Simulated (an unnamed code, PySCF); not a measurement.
The pair A = HCl (SMILES Cl) (first 2 atoms), B = HCl (SMILES Cl); geometry from B3LYP-D3(BJ)/def2-TZVP.
(charge 0, multiplicity 1):
```xyz
4

Cl    -0.16304     0.37939    -0.10163
H      0.96354    -0.22873    -0.19615
Cl     0.37862     0.13708     3.59989
H      0.00557     0.32241     2.38103
```

Cores are frozen in the correlated methods. Rows in 6-31G* carry no dispersion term and start afresh at each structure (6-31G* with six Cartesian d functions). MP2/6-31G* freezes PySCF's default core.

Programs: unnamed code (Gaussian orbitals); PySCF for 6-31G* rows. Values without a source in brackets are computed.

Total energies (hartree), monomers frozen at their geometry in the pair:

```csv
structure,B3LYP/def2-TZVPPD,MP2/6-31G*,CCSD(T)/aug-cc-pV(D+d)Z
AB,-921.6774662,-920.3872361,-920.5627988
A in the pair's basis,-460.8378052,-460.1932779,-460.2805941
B in the pair's basis,-460.8377960,-460.1927076,-460.2801243
A,-460.8377506,-460.1923491,-460.2796923
B,-460.8377260,-460.1923183,-460.2796991
```

### Question
Work out the interaction energy without and with the counterpoise correction, and the superposition error, for each level.

### Answer

E(AB) − E(A) − E(B), times 627.509 kcal/mol, with the monomers in their own basis and then in the pair's basis:
- B3LYP/def2-TZVPPD: -1.25 uncorrected, -1.17 corrected; the monomers gain 0.08 kcal/mol from borrowed functions
- MP2/6-31G*: -1.61 uncorrected, -0.78 corrected; the monomers gain 0.83 kcal/mol from borrowed functions
- CCSD(T)/aug-cc-pV(D+d)Z: -2.14 uncorrected, -1.31 corrected; the monomers gain 0.83 kcal/mol from borrowed functions

The unnamed code is an electronic-structure program.
